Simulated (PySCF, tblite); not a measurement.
# C2H3P: changes of charge

What do calculations give for the changes of charge of C2H3P (`CC#P`)?

Programs: tblite 0.8.0 and PySCF 2.14.0, with routines of our own; each step states its level. All values are computed. Atoms count from 0.

## 1. The starting structure

6 atoms, charge 0, multiplicity 1; geometry from: start built from the parent or by distance geometry.

## 2. Relaxing the molecule with GFN2-xTB

Job settings and geometry (Å):

```
{"job": {"kind": "relax", "xc": "GFN2-xTB", "basis": "xTB"}, "charge": 0, "multiplicity": 1}
C     -0.545100    -0.010700    -0.026300
C      0.899600    -0.010300    -0.008800
P      2.451900    -0.028600     0.071700
H     -0.933000    -0.806900    -0.662800
H     -0.949500    -0.117600     1.007100
H     -0.917600     0.978200    -0.424000
```

Launch:

```
OMP_NUM_THREADS=1 python redox_run.py task.json out
```

One launch serves the whole session: the jobs run in the order shown.

The log of the run:

```text
step      E/eV     max force
  0    -224.70270    1.032
  1    -224.72669    0.344
  2    -224.73177    0.334
  3    -224.73292    0.290
  4    -224.73362    0.058
  5    -224.73373    0.051
  6    -224.73394    0.056
  7    -224.73404    0.037
  8    -224.73409    0.029
  9    -224.73415    0.033
 10    -224.73424    0.053
 11    -224.73434    0.054
 12    -224.73440    0.026
 13    -224.73442    0.012
 14    -224.73443    0.012
 15    -224.73443    0.013
 16    -224.73444    0.008
```

Step by step:

```
step  energy from step 0 (eV)  largest force (eV/Å)
   0                   0.0000                1.0318
   1                  -0.0240                0.3437
   2                  -0.0291                0.3339
   3                  -0.0302                0.2902
   4                  -0.0309                0.0582
   5                  -0.0310                0.0509
   6                  -0.0312                0.0561
   7                  -0.0313                0.0365
   8                  -0.0314                0.0293
   9                  -0.0315                0.0325
  10                  -0.0315                0.0533
  11                  -0.0316                0.0539
  12                  -0.0317                0.0262
  13                  -0.0317                0.0117
  14                  -0.0317                0.0116
  15                  -0.0317                0.0135
  16                  -0.0317                0.0077
```

Close pairs (by a distance rule), those that changed most:

```
 bond  before (Å)  after (Å)  change (Å)
C0–H5       1.129      1.092      -0.037
C0–H4       1.115      1.092      -0.023
C0–C1       1.445      1.440      -0.005
C1–P2       1.554      1.552      -0.003
C0–H3       1.091      1.092      +0.001
```

The end geometry stands in the next job.

## 3. Harmonic vibrations with GFN2-xTB

Job settings and geometry (Å):

```
{"job": {"kind": "ir", "xc": "GFN2-xTB", "basis": "xTB"}, "charge": 0, "multiplicity": 1}
C     -0.547476     0.007395    -0.020814
C      0.892272    -0.010366     0.014597
P      2.443267    -0.029562     0.053399
H     -0.922069    -0.799469    -0.653807
H     -0.953795    -0.122031     0.984371
H     -0.905955     0.958013    -0.420895
```

The log of the run:

```text
mode    cm-1     km/mol
  1     257.1      0.58
  2     257.2      0.58
  3     828.5     13.08
  4     994.6      9.69
  5     994.7      9.69
  6    1378.2      0.37
  7    1443.2      7.06
  8    1443.4      7.08
  9    1751.5     79.27
 10    2970.7     17.97
 11    2971.3     17.97
 12    2985.0     23.16
ZPE 109.311  H(298)-E 122.170  G(298)-E 45.282 kJ/mol  S 257.89 J/(mol K)
```

Which atoms move in the most intense modes:

```
cm⁻¹  km/mol                               atoms
 828    13.1                    C0 52 %, P2 32 %
 995     9.7  H3 42 %, C0 19 %, H5 19 %, H4 11 %
 995     9.7           H4 37 %, H5 30 %, C0 19 %
1443     7.1           H5 47 %, H4 35 %, H3 13 %
1752    79.3                    C1 79 %, P2 14 %
2971    18.0                    H5 49 %, H4 43 %
2971    18.0           H3 58 %, H4 20 %, H5 14 %
2985    23.2           H3 35 %, H4 31 %, H5 31 %
```

## 4. Relaxing the molecule at PBE0-D3(BJ)/ma-def2-SVP

Settings changed since step 3:

```diff
@@ -1,2 +1,2 @@
-{"job": {"kind": "ir", "xc": "GFN2-xTB", "basis": "xTB"}, "charge": 0, "multiplicity": 1}
+{"job": {"xc": "PBE0", "basis": "ma-def2-SVP", "d3": "d3bj", "grid": 1, "kind": "geom"}, "charge": 0, "multiplicity": 1}
 C     -0.547476     0.007395    -0.020814
```

The log of the run:

```text
step   0  E = -418.93451257  max force = 0.013018
step   1  E = -418.93490256  max force = 0.001056
step   2  E = -418.93490441  max force = 0.000081
optimisation converged
```

Run time: 3.9 s. Hardware: 1 thread of Arm Neoverse V1, shared host.

Relaxation path:

```
step  energy from step 0 (eV)  largest force component (eV/Å)
   0                   0.0000                          0.6694
   1                  -0.0106                          0.0543
   2                  -0.0107                          0.0042
```

Distances of close pairs at the start and the end, largest changes first:

```
 bond  before (Å)  after (Å)  change (Å)
C0–C1       1.440      1.453      +0.013
C0–H3       1.092      1.102      +0.010
C0–H4       1.092      1.102      +0.010
C0–H5       1.092      1.102      +0.010
C1–P2       1.552      1.549      -0.002
```

The end geometry stands in the next job.

```
                         at the end point                value
  point group (found at 0.08 Å tolerance)                  C3v
rotational constants (GHz, main isotopes)  157.9, 5.010, 5.010
                        dipole moment (D)                 1.73
```

## 5. Harmonic vibrations (C2H3P): PBE0-D3(BJ)/ma-def2-SVP

Job settings and geometry (Å):

```
{"job": {"xc": "PBE0", "basis": "ma-def2-SVP", "d3": "d3bj", "grid": 2, "kind": "hessian"}, "charge": 0, "multiplicity": 1}
C     -0.544564     0.006543    -0.019508
C      0.908197    -0.010356     0.013406
P      2.457119    -0.028422     0.048895
H     -0.934372    -0.804470    -0.655948
H     -0.964035    -0.124449     0.991252
H     -0.919190     0.962234    -0.420803
```

The log of the run:

```text
coarse grid: 5656 points
cycle   1  E = -418.8712353293  dE =  1.624e-01  |g| = 2.302e-01  |ddm| = 2.785e+00
cycle   2  E = -418.8409437774  dE =  3.029e-02  |g| = 3.829e-01  |ddm| = 5.913e-01
cycle   3  E = -418.8800694171  dE = -3.913e-02  |g| = 1.469e-01  |ddm| = 4.546e-01
cycle   4  E = -418.8866643721  dE = -6.595e-03  |g| = 1.126e-02  |ddm| = 1.532e-01
cycle   5  E = -418.8866937028  dE = -2.933e-05  |g| = 4.378e-03  |ddm| = 1.755e-02
cycle   6  E = -418.8866985667  dE = -4.864e-06  |g| = 8.110e-04  |ddm| = 5.053e-03
final grid: 50464 points
cycle   7  E = -418.9348870763  dE =  2.486e-06  |g| = 7.812e-03  |ddm| = 3.094e-02
cycle   8  E = -418.9347931123  dE =  9.396e-05  |g| = 1.910e-02  |ddm| = 2.401e-02
cycle   9  E = -418.9349032964  dE = -1.102e-04  |g| = 2.364e-03  |ddm| = 1.856e-02
cycle  10  E = -418.9349048115  dE = -1.515e-06  |g| = 9.632e-05  |ddm| = 1.984e-03
cycle  11  E = -418.9349048151  dE = -3.588e-09  |g| = 2.199e-05  |ddm| = 1.715e-04
cycle  12  E = -418.9349048153  dE = -1.918e-10  |g| = 3.217e-06  |ddm| = 4.128e-05
cycle  13  E = -418.9349048153  dE = -3.752e-12  |g| = 5.941e-07  |ddm| = 5.893e-06
converged SCF energy = -418.9349048153

mode    cm-1
  1     323.0
  2     323.0
  3     782.3
  4     996.5
  5     996.6
  6    1360.2
  7    1427.8
  8    1427.9
  9    1648.2
 10    3042.6
 11    3137.9
 12    3137.9
ZPE 111.275  H(298)-E 123.731  G(298)-E 47.726 kJ/mol  S 254.92 J/(mol K)
```

Run time: 33 s. Hardware: 1 thread of Arm Neoverse V1, shared host; peak memory 0.95 GiB.

Zero-point energy 111.28 kJ/mol (xTB gave 109.31).

## 6. Single point (C2H3P): wB97X-D3(BJ)/ma-def2-TZVP

Geometry: PBE0-D3(BJ)/ma-def2-SVP.

Job settings and geometry (Å):

```
{"job": {"kind": "sp", "xc": "wB97X", "basis": "ma-def2-TZVP", "d3": "d3bj", "grid": 2}, "charge": 0, "multiplicity": 1}
C     -0.544564     0.006543    -0.019508
C      0.908197    -0.010356     0.013406
P      2.457119    -0.028422     0.048895
H     -0.934372    -0.804470    -0.655948
H     -0.964035    -0.124449     0.991252
H     -0.919190     0.962234    -0.420803
```

The log of the run:

```text
coarse grid: 5656 points
cycle   1  E = -419.3966668824  dE =  1.935e-01  |g| = 2.023e-01  |ddm| = 1.843e+00
cycle   2  E = -419.4014925930  dE = -4.826e-03  |g| = 1.931e-01  |ddm| = 3.574e-01
cycle   3  E = -419.4105948585  dE = -9.102e-03  |g| = 5.865e-02  |ddm| = 1.614e-01
cycle   4  E = -419.4115520805  dE = -9.572e-04  |g| = 1.113e-02  |ddm| = 5.010e-02
cycle   5  E = -419.4115980162  dE = -4.594e-05  |g| = 3.881e-03  |ddm| = 2.708e-02
cycle   6  E = -419.4116029135  dE = -4.897e-06  |g| = 1.092e-03  |ddm| = 7.262e-03
final grid: 50464 points
cycle   7  E = -419.4061799541  dE = -1.699e-05  |g| = 2.863e-03  |ddm| = 3.816e-02
cycle   8  E = -419.4061782118  dE =  1.742e-06  |g| = 4.051e-03  |ddm| = 4.483e-03
cycle   9  E = -419.4061823943  dE = -4.182e-06  |g| = 2.579e-04  |ddm| = 2.554e-03
cycle  10  E = -419.4061824152  dE = -2.089e-08  |g| = 1.635e-04  |ddm| = 5.898e-04
cycle  11  E = -419.4061824228  dE = -7.560e-09  |g| = 2.680e-05  |ddm| = 2.826e-04
converged SCF energy = -419.4061824228
```

It took 2.5 s on 1 thread of Arm Neoverse V1, shared host; peak memory 0.48 GiB.

## 7. Single point (C₂H₃P+ (doublet)): wB97X-D3(BJ)/ma-def2-TZVP

Geometry: PBE0-D3(BJ)/ma-def2-SVP, that of another charge or spin state.

Job settings and geometry (Å):

```
{"job": {"kind": "sp", "xc": "wB97X", "basis": "ma-def2-TZVP", "d3": "d3bj", "grid": 2}, "charge": 1, "multiplicity": 2}
C     -0.544564     0.006543    -0.019508
C      0.908197    -0.010356     0.013406
P      2.457119    -0.028422     0.048895
H     -0.934372    -0.804470    -0.655948
H     -0.964035    -0.124449     0.991252
H     -0.919190     0.962234    -0.420803
```

The log of the run:

```text
final grid: 50464 points
cycle   1  E = -419.0301654243  dE = -2.459e-02  |g| = 1.729e-01  |ddm| = 4.461e-01
cycle   2  E = -419.0294036270  dE =  7.618e-04  |g| = 1.724e-01  |ddm| = 2.794e-01
cycle   3  E = -419.0449030014  dE = -1.550e-02  |g| = 1.838e-02  |ddm| = 1.207e-01
cycle   4  E = -419.0450530909  dE = -1.501e-04  |g| = 3.321e-03  |ddm| = 1.877e-02
cycle   5  E = -419.0450742282  dE = -2.114e-05  |g| = 1.875e-03  |ddm| = 8.004e-03
cycle   6  E = -419.0450810128  dE = -6.785e-06  |g| = 8.447e-04  |ddm| = 3.784e-03
cycle   7  E = -419.0450832453  dE = -2.233e-06  |g| = 3.789e-04  |ddm| = 1.924e-03
cycle   8  E = -419.0450838790  dE = -6.336e-07  |g| = 1.872e-04  |ddm| = 1.224e-03
cycle   9  E = -419.0450840879  dE = -2.089e-07  |g| = 1.165e-04  |ddm| = 6.401e-04
cycle  10  E = -419.0450842107  dE = -1.229e-07  |g| = 4.755e-05  |ddm| = 7.075e-04
cycle  11  E = -419.0450842290  dE = -1.828e-08  |g| = 1.677e-05  |ddm| = 2.954e-04
cycle  12  E = -419.0450842305  dE = -1.479e-09  |g| = 5.605e-06  |ddm| = 8.979e-05
converged SCF energy = -419.0450842305
```

It took 5.8 s on 1 thread of Arm Neoverse V1, shared host; peak memory 0.5 GiB.

## 8. Optimising the geometry with GFN2-xTB

This step treats C2H3P+ (doublet), labelled `CC#[P+]` (the label fixes atoms and charge, not where charge and spin sit).

Job settings and geometry (Å):

```
{"job": {"kind": "relax", "xc": "GFN2-xTB", "basis": "xTB"}, "charge": 1, "multiplicity": 2}
C     -0.528300     0.000400    -0.024800
C      0.897500    -0.001700    -0.009600
P      2.474600    -0.036000     0.052100
H     -0.936900    -0.789800    -0.676500
H     -0.967300    -0.128300     1.002600
H     -0.930200     0.960500    -0.429600
```

The log of the run:

```text
step      E/eV     max force
  0    -211.04590    2.361
  1    -211.05968    1.799
  2    -211.08600    0.399
  3    -211.08937    0.206
  4    -211.09099    0.132
  5    -211.09141    0.081
  6    -211.09189    0.067
  7    -211.09216    0.068
  8    -211.09224    0.026
  9    -211.09226    0.023
 10    -211.09229    0.022
 11    -211.09233    0.035
 12    -211.09235    0.025
 13    -211.09236    0.009
```

Step by step:

```
step  energy from step 0 (eV)  largest force (eV/Å)
   0                   0.0000                2.3612
   1                  -0.0138                1.7990
   2                  -0.0401                0.3995
   3                  -0.0435                0.2064
   4                  -0.0451                0.1321
   5                  -0.0455                0.0814
   6                  -0.0460                0.0666
   7                  -0.0463                0.0682
   8                  -0.0463                0.0262
   9                  -0.0464                0.0230
  10                  -0.0464                0.0221
  11                  -0.0464                0.0351
  12                  -0.0465                0.0255
  13                  -0.0465                0.0091
```

Distances of close pairs at the start and the end, largest changes first:

```
 bond  before (Å)  after (Å)  change (Å)
C0–C1       1.426      1.397      -0.029
C0–H4       1.125      1.100      -0.025
C1–P2       1.579      1.599      +0.020
C0–H5       1.117      1.100      -0.017
C0–H3       1.103      1.100      -0.003
```

The next job starts from the end point, and lists it.

## 9. Harmonic vibrations with GFN2-xTB

Job settings and geometry (Å):

```
{"job": {"kind": "ir", "xc": "GFN2-xTB", "basis": "xTB"}, "charge": 1, "multiplicity": 2}
C     -0.529161     0.008399    -0.028008
C      0.867582    -0.007947     0.003045
P      2.465954    -0.031802     0.045450
H     -0.927114    -0.795962    -0.664037
H     -0.953852    -0.129059     0.977285
H     -0.914010     0.961431    -0.419589
```

The log of the run:

```text
mode    cm-1     km/mol
  1     258.1      7.01
  2     258.9      6.93
  3     777.6    176.00
  4     779.0    179.05
  5     827.3     20.12
  6    1100.7     95.27
  7    1102.2     94.65
  8    1307.3    143.89
  9    1656.2     90.92
 10    2875.8     54.60
 11    2877.2     54.38
 12    2908.2    104.53
ZPE 100.059  H(298)-E 113.264  G(298)-E 34.200 kJ/mol  S 265.18 J/(mol K)
```

Which atoms move in the most intense modes:

```
cm⁻¹  km/mol                               atoms
 778   176.0  H4 25 %, C0 24 %, H3 23 %, H5 20 %
 779   179.1  H5 25 %, C0 24 %, H3 23 %, H4 21 %
1101    95.3           H4 35 %, H3 33 %, H5 29 %
1102    94.7           H5 36 %, H3 32 %, H4 30 %
1307   143.9  H5 27 %, H3 27 %, H4 27 %, C0 16 %
1656    90.9                    C1 77 %, C0 14 %
2876    54.6                    H4 55 %, H3 34 %
2908   104.5           H5 33 %, H4 32 %, H3 32 %
```

## 10. Geometry optimisation at PBE0-D3(BJ)/ma-def2-SVP

This step treats C₂H₃P+ (doublet), labelled `CC#[P+]` (the label fixes atoms and charge, not where charge and spin sit).

Settings changed since step 9:

```diff
@@ -1,2 +1,2 @@
-{"job": {"kind": "ir", "xc": "GFN2-xTB", "basis": "xTB"}, "charge": 1, "multiplicity": 2}
+{"job": {"xc": "PBE0", "basis": "ma-def2-SVP", "d3": "d3bj", "grid": 1, "kind": "geom"}, "charge": 1, "multiplicity": 2}
 C     -0.529161     0.008399    -0.028008
```

The log of the run:

```text
step   0  E = -418.57639299  max force = 0.013191
step   1  E = -418.57741432  max force = 0.005795
step   2  E = -418.57760459  max force = 0.000622
step   3  E = -418.57761151  max force = 0.000378
optimisation converged
```

Run time: 9.2 s. Hardware: 1 thread of Arm Neoverse V1, shared host.

Relaxation path:

```
step  energy from step 0 (eV)  largest force component (eV/Å)
   0                   0.0000                          0.6783
   1                  -0.0278                          0.2980
   2                  -0.0330                          0.0320
   3                  -0.0332                          0.0194
```

Close pairs (by a distance rule), those that changed most:

```
 bond  before (Å)  after (Å)  change (Å)
C0–H4       1.100      1.119      +0.019
C0–C1       1.397      1.410      +0.013
C0–H3       1.100      1.108      +0.008
C1–P2       1.599      1.607      +0.008
C0–H5       1.100      1.104      +0.004
```

The next job starts from the end point, and lists it.

```
                         at the end point                value
rotational constants (GHz, main isotopes)  154.7, 4.943, 4.935
                                     ⟨S²⟩                0.753
```

## 11. Harmonic vibrations (C₂H₃P+ (doublet), CC#[P+]): PBE0-D3(BJ)/ma-def2-SVP

Job settings and geometry (Å):

```
{"job": {"xc": "PBE0", "basis": "ma-def2-SVP", "d3": "d3bj", "grid": 2, "kind": "hessian"}, "charge": 1, "multiplicity": 2}
C     -0.541027     0.027593    -0.066482
C      0.867683    -0.003700    -0.009376
P      2.472072    -0.049308     0.076310
H     -0.942782    -0.824036    -0.651179
H     -0.909331    -0.145465     0.975861
H     -0.941746     0.997542    -0.409246
```

The log of the run:

```text
coarse grid: 5656 points
cycle   1  E = -418.5104502216  dE =  4.922e-01  |g| = 1.609e-01  |ddm| = 1.974e+00
cycle   2  E = -418.5153996845  dE = -4.949e-03  |g| = 1.531e-01  |ddm| = 5.031e-01
cycle   3  E = -418.5281453367  dE = -1.275e-02  |g| = 4.932e-02  |ddm| = 1.919e-01
cycle   4  E = -418.5289477859  dE = -8.024e-04  |g| = 2.844e-02  |ddm| = 8.749e-02
cycle   5  E = -418.5294940843  dE = -5.463e-04  |g| = 7.223e-03  |ddm| = 4.092e-02
cycle   6  E = -418.5295275656  dE = -3.348e-05  |g| = 1.360e-03  |ddm| = 8.338e-03
cycle   7  E = -418.5295297994  dE = -2.234e-06  |g| = 3.983e-04  |ddm| = 3.537e-03
final grid: 50464 points
cycle   8  E = -418.5776020177  dE =  6.911e-07  |g| = 4.740e-03  |ddm| = 2.169e-02
cycle   9  E = -418.5775526748  dE =  4.934e-05  |g| = 9.876e-03  |ddm| = 1.539e-02
cycle  10  E = -418.5776153377  dE = -6.266e-05  |g| = 1.122e-03  |ddm| = 1.120e-02
cycle  11  E = -418.5776160176  dE = -6.799e-07  |g| = 6.386e-05  |ddm| = 9.831e-04
cycle  12  E = -418.5776160253  dE = -7.658e-09  |g| = 2.994e-05  |ddm| = 1.914e-04
cycle  13  E = -418.5776160296  dE = -4.345e-09  |g| = 1.892e-05  |ddm| = 1.209e-04
cycle  14  E = -418.5776160353  dE = -5.628e-09  |g| = 1.714e-05  |ddm| = 1.689e-04
cycle  15  E = -418.5776160439  dE = -8.631e-09  |g| = 1.532e-05  |ddm| = 2.821e-04
cycle  16  E = -418.5776160578  dE = -1.394e-08  |g| = 1.309e-05  |ddm| = 5.253e-04
cycle  17  E = -418.5776160707  dE = -1.284e-08  |g| = 1.081e-05  |ddm| = 6.000e-04
cycle  18  E = -418.5776160827  dE = -1.208e-08  |g| = 7.670e-06  |ddm| = 7.783e-04
cycle  19  E = -418.5776160898  dE = -7.095e-09  |g| = 4.223e-06  |ddm| = 8.497e-04
cycle  20  E = -418.5776160909  dE = -1.095e-09  |g| = 1.903e-06  |ddm| = 4.202e-04
cycle  21  E = -418.5776160910  dE = -2.336e-11  |g| = 8.581e-07  |ddm| = 5.095e-05
converged SCF energy = -418.5776160910

mode    cm-1
  1     184.1
  2     299.8
  3     416.4
  4     751.1
  5     841.3
  6    1182.3
  7    1246.6
  8    1363.4
  9    1597.7
 10    2932.4
 11    3027.9
 12    3110.8
ZPE 101.406  H(298)-E 115.274  G(298)-E 32.175 kJ/mol  S 278.72 J/(mol K)
```

Wall time 55 s (1 thread of Arm Neoverse V1, shared host); peak memory 1 GiB.

Zero-point energy 101.41 kJ/mol (xTB gave 100.06).

## 12. Single point (C₂H₃P): wB97X-D3(BJ)/ma-def2-TZVP

Geometry: PBE0-D3(BJ)/ma-def2-SVP, that of another charge or spin state.

Job settings and geometry (Å):

```
{"job": {"kind": "sp", "xc": "wB97X", "basis": "ma-def2-TZVP", "d3": "d3bj", "grid": 2}, "charge": 0, "multiplicity": 1}
C     -0.541027     0.027593    -0.066482
C      0.867683    -0.003700    -0.009376
P      2.472072    -0.049308     0.076310
H     -0.942782    -0.824036    -0.651179
H     -0.909331    -0.145465     0.975861
H     -0.941746     0.997542    -0.409246
```

The log of the run:

```text
coarse grid: 5656 points
cycle   1  E = -419.3826024136  dE =  1.714e-01  |g| = 2.286e-01  |ddm| = 1.848e+00
cycle   2  E = -419.3796514212  dE =  2.951e-03  |g| = 2.935e-01  |ddm| = 4.173e-01
cycle   3  E = -419.4023417500  dE = -2.269e-02  |g| = 4.093e-02  |ddm| = 2.048e-01
cycle   4  E = -419.4028638872  dE = -5.221e-04  |g| = 1.016e-02  |ddm| = 5.588e-02
cycle   5  E = -419.4029119300  dE = -4.804e-05  |g| = 4.056e-03  |ddm| = 3.060e-02
cycle   6  E = -419.4029174972  dE = -5.567e-06  |g| = 1.246e-03  |ddm| = 8.027e-03
final grid: 50464 points
cycle   7  E = -419.3973312318  dE = -1.644e-05  |g| = 3.217e-03  |ddm| = 3.915e-02
cycle   8  E = -419.3973279118  dE =  3.320e-06  |g| = 5.033e-03  |ddm| = 5.187e-03
cycle   9  E = -419.3973344629  dE = -6.551e-06  |g| = 2.691e-04  |ddm| = 3.081e-03
cycle  10  E = -419.3973344959  dE = -3.305e-08  |g| = 1.673e-04  |ddm| = 7.669e-04
cycle  11  E = -419.3973345056  dE = -9.631e-09  |g| = 3.928e-05  |ddm| = 3.168e-04
converged SCF energy = -419.3973345056
```

Run time: 2.4 s. Hardware: 1 thread of Arm Neoverse V1, shared host; peak memory 0.49 GiB.

## 13. Single point (C₂H₃P+ (doublet), CC#[P+]): wB97X-D3(BJ)/ma-def2-TZVP

Geometry: PBE0-D3(BJ)/ma-def2-SVP.

Job settings and geometry (Å):

```
{"job": {"kind": "sp", "xc": "wB97X", "basis": "ma-def2-TZVP", "d3": "d3bj", "grid": 2}, "charge": 1, "multiplicity": 2}
C     -0.541027     0.027593    -0.066482
C      0.867683    -0.003700    -0.009376
P      2.472072    -0.049308     0.076310
H     -0.942782    -0.824036    -0.651179
H     -0.909331    -0.145465     0.975861
H     -0.941746     0.997542    -0.409246
```

The log of the run:

```text
final grid: 50464 points
cycle   1  E = -419.0345913962  dE = -2.406e-02  |g| = 1.609e-01  |ddm| = 4.530e-01
cycle   2  E = -419.0329413593  dE =  1.650e-03  |g| = 1.656e-01  |ddm| = 2.706e-01
cycle   3  E = -419.0473859478  dE = -1.444e-02  |g| = 1.987e-02  |ddm| = 1.177e-01
cycle   4  E = -419.0475657687  dE = -1.798e-04  |g| = 3.286e-03  |ddm| = 1.936e-02
cycle   5  E = -419.0475835502  dE = -1.778e-05  |g| = 1.817e-03  |ddm| = 7.705e-03
cycle   6  E = -419.0475888523  dE = -5.302e-06  |g| = 7.597e-04  |ddm| = 3.666e-03
cycle   7  E = -419.0475903584  dE = -1.506e-06  |g| = 2.952e-04  |ddm| = 1.721e-03
cycle   8  E = -419.0475906978  dE = -3.394e-07  |g| = 1.212e-04  |ddm| = 9.804e-04
cycle   9  E = -419.0475907753  dE = -7.748e-08  |g| = 8.183e-05  |ddm| = 3.519e-04
cycle  10  E = -419.0475908319  dE = -5.663e-08  |g| = 5.018e-05  |ddm| = 3.931e-04
cycle  11  E = -419.0475908592  dE = -2.725e-08  |g| = 2.490e-05  |ddm| = 3.382e-04
cycle  12  E = -419.0475908657  dE = -6.481e-09  |g| = 1.091e-05  |ddm| = 1.943e-04
converged SCF energy = -419.0475908657
```

It took 5.8 s on 1 thread of Arm Neoverse V1, shared host; peak memory 0.5 GiB.

(Part 1 of 3 ends here.)
